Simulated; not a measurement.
We consider solid ammonia, described by LDA (plane waves, PAW).

Settings: plane-wave cutoff 520 eV, 8×8×8 k mesh, Fermi–Dirac smearing 0.01 eV, scalar-relativistic PAW data made under PBE.

Computed at the level's own relaxed cell.

```xyz
16
Lattice="4.7309 0.0000 0.0000 0.0000 4.7309 0.0000 0.0000 0.0000 4.7309" Properties=species:S:1:pos:R:3 pbc="T T T"
H      3.4264     2.8050     0.5736
H      1.0610     4.2914     4.1573
H      2.9390     3.6699     1.9259
H      0.4395     1.7919     1.3045
H      0.5736     3.4264     2.8050
H      4.1573     1.0610     4.2914
H      1.7919     1.3045     0.4395
H      1.9259     2.9390     3.6699
H      2.8050     0.5736     3.4264
H      4.2914     4.1573     1.0610
H      1.3045     0.4395     1.7919
H      3.6699     1.9259     2.9390
N      3.7632     3.3331     1.3978
N      1.3978     3.7632     3.3331
N      0.9677     0.9677     0.9677
N      3.3331     1.3978     3.7632
```

List the 29 lowest band energies at Γ above −25 eV (eV, relative to the valence band maximum), grouping those that round alike.

At Γ: -15.78, -14.42 (×3), -6.28 (×3), -4.83 (×2), -4.50 (×3), -0.50 (×3), 0.00, 4.57, 7.08 (×3), 8.85 (×3), 11.80 (×3), 12.47 (×3).
